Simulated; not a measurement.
Input file:

```yaml
crystal:
  periodic: [false, false, false]
  atoms:
    - {symbol: As, position_ang: [0.000000, 0.000000, 0.000000]}
    - {symbol: H, position_ang: [0.000000, 0.000000, 2.051800]}
basis:
  gaussian: {orbitals: cc-pVDZ}
total_charge: -1
magnetization: {spin_polarized: false, initial_magnetization: 6}
correlation: {method: bccd_t, electrons: all}
```

```sh
$ dft run in.yaml --threads 1 --pin off --events-out ev --progress --plain --max-ram 2393MiB
```

(1) What does the program do with this input?

Results:

(1) Refused. The input was made wrong on purpose (multiplicity of wrong parity), so the run isn't a sound calculation of what was asked.
```
Error: a molecule whose nuclei and cores have a total charge of 34 cannot have a net charge of -1 together with 6 unpaired electrons
```

Run time: the BCCD(T)/cc-pVDZ run behind this (2 atoms in its input) lasted 0.03 s of wall time on one thread of AMD EPYC 9R45. The host was shared, so the time is rough. The program was a development build.
